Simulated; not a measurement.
We consider spinel ZnGa₂O₄, described by LDA (plane waves, PAW).

Numerical settings: plane-wave cutoff 520 eV, 8×8×8 k mesh, Fermi–Dirac smearing 0.01 eV, scalar-relativistic PAW data made under PBE.

Shape and atoms are relaxed at each volume.

Pressure at four volumes; x = ln(V/10.015 Å³). One pressure is withheld.

```
V (Å³/atom)        x  P (GPa)
-----------  -------  -------
9.615        -0.0408        ?
9.815        -0.0202     4.33
10.015        0.0000     0.00
10.416        0.0393    -7.36
```

Problem. Pass a parabola P(x) through the three rows shown, estimate the bulk modulus and its pressure derivative near zero pressure, and predict the withheld pressure.

Solution. Slopes between the rows: (0.00 − (4.33))/(0.0000 − (-0.0202)) = -214.36 and (-7.36 − (0.00))/(0.0393 − (0.0000)) = -187.28 GPa. Their difference over the span 0.0595 is c = 27.08/0.0595 = 455.1 GPa, so P(x) = 4.33 + (-214.36)(x − (-0.0202)) + 455.1 (x − (-0.0202))(x − (0.0000)). At the middle row B = −dP/dx = −[-214.36 + 455.1 × 0.0202] = 205.2 GPa, and B′ = dB/dP = 2c/B = 4.4. At x = -0.0408 the parabola gives 9.13 GPa; the run gives 9.17 GPa. The Birch–Murnaghan fit to the energies at all volumes has B0 = 205 GPa and B′ = 4.5.

Note: the bulk modulus comes from volumes at which shape and atoms were relaxed.

The program is a code for electronic structure.
